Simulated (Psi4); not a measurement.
**UHSE06/def2-TZVP run of SiH3O2 (SMILES [O][SiH2]O)**

Aim: the vertical ionisation energy of SiH3O2 at UHSE06/def2-TZVP, from 2 runs. 

The results are computed with Psi4 1.11.

2 further runs of the same task are left out: 2 set aside as unsound or not needed.

### 1 The molecule

The species is SiH3O2 (6 atoms), meant as a doublet with charge 0. SMILES: `[O][SiH2]O`. Geometry: relaxed at PBE0-D4/def2-TZVP. This is one conformer, not always the lowest.

Bond lengths: O1–Si2 1.647 Å, Si2–O3 1.632 Å, Si2–H4 1.494 Å, Si2–H5 1.479 Å, O3–H6 0.959 Å. Angles: O1–Si2–O3 117.2°, O1–Si2–H4 98.3°, O1–Si2–H5 110.2°, O3–Si2–H4 112.7°, O3–Si2–H5 105.0°, Si2–O3–H6 119.0°, H4–Si2–H5 113.8°.

### 2 Energy and forces at UHSE06/def2-TZVP

run.py

```python
import psi4

psi4.set_memory('1600 MB')
psi4.set_num_threads(1)
psi4.core.set_output_file('h3o2si.out', False)

molecule = psi4.geometry("""
0 2
O     -3.15943311    -0.92653272     0.21013755
Si    -0.38833872     0.30311207    -0.49775386
O      1.79467290     0.20824782     1.67902166
H      0.22109796    -1.32337521    -2.72441815
H     -0.66801819     3.01260139    -1.12249732
H      2.27976560    -1.39518480     2.36801581
units bohr
symmetry c1
no_reorient
no_com
""")

psi4.set_options({
    'basis': 'def2-TZVP',
    'reference': 'uks',
    'puream': True,
    'e_convergence': 1e-09,
    'd_convergence': 1e-08,
    'scf_type': 'pk',
    'dft_radial_points': 99,
    'dft_spherical_points': 590,
    'maxiter': 200,
})

result, w = psi4.gradient("hse06", molecule=molecule, return_wfn=True)
psi4.oeprop(w, "MULLIKEN_CHARGES", "LOWDIN_CHARGES", "DIPOLE", title="HSE06")
print('gradient / Eh bohr^-1')
print(result.np.round(6))
print(f'energy = {w.energy():.10f} Eh')
```

Launch:

```
$ python run.py
```

h3o2si.out:

```text
[...]
  Running in c1 symmetry.
[...]
  Nuclear repulsion =  110.735256139634899
[...]
  Multiplicity = 2
[...]
  Nalpha       = 17
  Nbeta        = 16
[...]
    Number of basis functions: 117
[...]
   @UKS iter   1:  -441.19446933596817   -2.67774e-01   8.20884e-03 ADIIS/DIIS
[...]
   @UKS iter  19:  -441.56993362917018   -4.60432e-12   4.35406e-09 DIIS
[...]
   @S^2 Observed:                7.548829621E-01
[...]
  @UKS Final Energy:  -441.56993362917018
   => Energetics <=
    Nuclear Repulsion Energy =            110.7352561396348989
    One-Electron Energy =                -830.6579179754664892
    Two-Electron Energy =                 308.3851254237222861
    DFT Exchange-Correlation Energy =     -30.0323972170608400
    Empirical Dispersion Energy =           0.0000000000000000
    VV10 Nonlocal Energy =                  0.0000000000000000
    Total Energy =                       -441.5699336291701798
[...]
  -Total Gradient:
     Atom            X                  Y                   Z
    ------   -----------------  -----------------  -----------------
       1        0.000303315059     0.000142809611    -0.000090554477
       2       -0.000086455313    -0.000347531655     0.000633589246
       3       -0.000128747740     0.000241075615    -0.000196092922
       4        0.000040621188    -0.000157848686    -0.000223619260
       5       -0.000034240674     0.000278727379    -0.000070586261
       6       -0.000080954658    -0.000148621334    -0.000041916508
[...]
 Multipole Moments:
 ------------------------------------------------------------------------------------
     Multipole            Electronic (a.u.)      Nuclear  (a.u.)        Total (a.u.)
 ------------------------------------------------------------------------------------
 L = 1.  Multiply by 2.5417464519 to convert [e a0] to [Debye]
 Dipole X            :         15.1141868          -14.5219784            0.5922084
 Dipole Y            :          0.9592677           -1.2086688           -0.2494012
 Dipole Z            :         -6.7260170            6.6658200           -0.0601970
 Magnitude           :                                                    0.6453956
[...]
  Mulliken Charges: (a.u.)
   Center  Symbol    Alpha    Beta     Spin     Total
       1     O     4.59805  3.69692  0.90113 -0.29497
       2    SI     6.71926  6.75583 -0.03657  0.52490
       3     O     4.25783  4.25976 -0.00192 -0.51759
       4     H     0.55671  0.46602  0.09069 -0.02273
       5     H     0.53348  0.48686  0.04663 -0.02034
       6     H     0.33465  0.33461  0.00004  0.33074
   Total alpha = 17.00000, Total beta = 16.00000, Total charge = -0.00000
  Lowdin Charges: (a.u.)
   Center  Symbol    Alpha    Beta     Spin     Total
[...]
```

Standard output:

```text
gradient / Eh bohr^-1
[[ 3.03e-04  1.43e-04 -9.10e-05]
 [-8.60e-05 -3.48e-04  6.34e-04]
 [-1.29e-04  2.41e-04 -1.96e-04]
 [ 4.10e-05 -1.58e-04 -2.24e-04]
 [-3.40e-05  2.79e-04 -7.10e-05]
 [-8.10e-05 -1.49e-04 -4.20e-05]]
energy = -441.5699336292 Eh
```

Run time: 1.9 min. Hardware: 1 thread of Intel Xeon Platinum 8375C at 2.90GHz (Ice Lake), shared host; peak memory 0.89 GiB.

### 3 The singlet cation at the same level

input.inp

```
memory 1.6 GB

molecule m {
  1 1
  O
  Si 1 1.647442
  O 2 1.63214 1 117.21792
  H 2 1.49439 3 112.70711 1 -112.99337
  H 2 1.478845 4 113.81224 1 -116.41695
  H 3 0.95853 2 119.0274 5 179.93881
  symmetry c1
  no_reorient
  no_com
}

set {
  basis                def2-TZVP
  puream               true
  e_convergence        1e-09
  d_convergence        1e-08
  scf_type             pk
  dft_radial_points    99
  dft_spherical_points 590
}

result, w = gradient("hse06", return_wfn=True)
oeprop(w, "WIBERG_LOWDIN_INDICES", "MAYER_INDICES", "DIPOLE")
```

Launch:

```
$ psi4 input.inp input.out -n 1
```

input.out:

```text
[...]
  Running in c1 symmetry.
[...]
  Nuclear repulsion =  110.735251700059365
[...]
  Multiplicity = 1
[...]
  Nalpha       = 16
  Nbeta        = 16
[...]
    Number of basis functions: 117
[...]
   @RKS iter   1:  -440.81862376769021    1.08072e-01   7.26524e-03 ADIIS/DIIS
[...]
   @RKS iter  18:  -441.11038008805934   -2.78533e-12   3.48098e-09 DIIS
[...]
    Orbital Energies [Eh]
    ---------------------
    Doubly Occupied:
       1A    -66.557279     2A    -19.557057     3A    -19.471572
       4A     -5.628451     5A     -3.963295     6A     -3.962115
       7A     -3.960782     8A     -1.288952     9A     -1.259257
      10A     -0.839221    11A     -0.751396    12A     -0.680589
      13A     -0.674100    14A     -0.635383    15A     -0.609894
      16A     -0.595223
[...]
  @RKS Final Energy:  -441.11038008805934
   => Energetics <=
    Nuclear Repulsion Energy =            110.7352517000593650
    One-Electron Energy =                -821.5363630033523350
    Two-Electron Energy =                 299.3952356451172250
    DFT Exchange-Correlation Energy =     -29.7045044298836167
    Empirical Dispersion Energy =           0.0000000000000000
    VV10 Nonlocal Energy =                  0.0000000000000000
    Total Energy =                       -441.1103800880593440
[...]
  -Total Gradient:
     Atom            X                  Y                   Z
    ------   -----------------  -----------------  -----------------
       1       -0.009912712247    -0.016749890101    -0.021889227220
       2        0.028317478515     0.060370838250     0.012051574302
       3       -0.010542075915    -0.035045101505     0.002449506186
       4       -0.016764811935    -0.010865311696     0.007055996299
       5        0.010557945818    -0.013368569556    -0.000038249484
       6       -0.001663219573     0.015649413076     0.000381523739
[...]
 Multipole Moments:
 ------------------------------------------------------------------------------------
     Multipole            Electronic (a.u.)      Nuclear  (a.u.)        Total (a.u.)
 ------------------------------------------------------------------------------------
 L = 1.  Multiply by 2.5417464519 to convert [e a0] to [Debye]
 Dipole X            :         -0.0914921            0.6878178            0.5963257
 Dipole Y            :          0.0829968            0.4874846            0.5704814
 Dipole Z            :         -1.1443809            1.7895271            0.6451463
 Magnitude           :                                                    1.0475051
[...]
```

Wall time 78 s (1 thread of Intel Xeon Platinum 8375C at 2.90GHz (Ice Lake), shared host); peak memory 0.89 GiB.

### 4 Summary of results

Level: UHSE06/def2-TZVP.

```
                                          quantity          value
                      doublet SiH3O2: total energy  -441.56993 Eh
                     doublet SiH3O2: dipole moment         1.64 D
doublet SiH3O2: HOMO energy (highest over α and β)       -8.77 eV
 doublet SiH3O2: LUMO energy (lowest over α and β)       -5.06 eV
                              doublet SiH3O2: ⟨S²⟩          0.755
          doublet SiH3O2: largest force on an atom     0.037 eV/Å
                      singlet cation: total energy  -441.11038 Eh
                       singlet cation: HOMO energy      -16.20 eV
                       singlet cation: LUMO energy      -14.88 eV
                     singlet cation: HOMO–LUMO gap        1.31 eV
          singlet cation: largest force on an atom     3.484 eV/Å
vertical ionisation energy (to the singlet cation)      12.505 eV
```

**Reading.** Removing an electron at fixed nuclei costs 12.51 eV (288 kcal/mol). Only the singlet of the ionised species was computed; a triplet could lie lower. Mulliken charges (doublet SiH3O2) run from -0.52 on O3 to +0.52 on Si2; they depend strongly on the basis.
